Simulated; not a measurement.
The input, for the program:

```yaml
crystal:
  periodic: [false, false, false]
  atoms:
    - {symbol: Br, position_ang: [-2.088465, 0.234988, 0.000000]}
    - {symbol: H, position_ang: [-0.178465, 0.234988, 0.000000]}
    - {symbol: O, position_ang: [1.007535, 0.234988, 0.000000]}
    - {symbol: H, position_ang: [1.259394, -0.704963, 0.000000]}
basis:
  gaussian: {orbitals: cc-pVDZ}
magnetization: {spin_polarized: true, initial_magnetization: 1}
correlation: {method: ccsdt_q, electrons: outside_noble_gas}
```

```sh
$ dft run in.yaml --threads 1 --pin off --events-out ev --progress --plain --max-ram 2393MiB
```

Output:

```
912 factors; integrals over basis functions are off by at most 2.5e-7 eV
mean field evaluation 1: about -72062.2616 eV, gradient 2.5e1 eV
mean field evaluation 2: about -72062.2738 eV, gradient 2.5e1 eV
mean field evaluation 4: about -72064.9549 eV, gradient 1.8e0 eV
mean field evaluation 8: about -72065.0042 eV, gradient 2.2e-1 eV
mean field evaluation 16: about -72065.0054 eV, gradient 2.6e-6 eV
mean field evaluation 32: about -72065.0054 eV, gradient 1.1e-3 eV
mean field evaluation 64: about -72065.0399 eV, gradient 4.2e-4 eV
mean field evaluation 96: about -72064.3901 eV, gradient 1.9e-6 eV
mean field evaluation 128: about -72064.9916 eV, gradient 3.5e-1 eV
mean field evaluation 160: about -72065.0348 eV, gradient 1.6e-1 eV
...
cycle  15  -9.21958619 eV  change   -1.2e-4 eV  update   3.4e-4
cycle  16  -9.21979273 eV  change   -2.1e-4 eV  update   1.8e-4
cycle  17  -9.21994758 eV  change   -1.5e-4 eV  update   9.9e-5
cycle  18  -9.21997816 eV  change   -3.1e-5 eV  update   5.6e-5
cycle  19  -9.22000004 eV  change   -2.2e-5 eV  update   2.7e-5
cycle  20  -9.22001015 eV  change   -1.0e-5 eV  update   1.2e-5
cycle  21  -9.22001526 eV  change   -5.1e-6 eV  update   5.3e-6
cycle  22  -9.22002029 eV  change   -5.0e-6 eV  update   2.6e-6
cycle  23  -9.22002180 eV  change   -1.5e-6 eV  update   1.2e-6
cycle  24  -9.22002214 eV  change   -3.4e-7 eV  update   6.0e-7
perturbative correction -0.02364650 eV, -0.0008689928 hartree
Total energy: -72074.28352727 eV, -2648.6810659231 hartree
```

Ran on 1 thread of Arm Neoverse V1, shared host: 56 s wall, 0.56 GiB peak host memory.
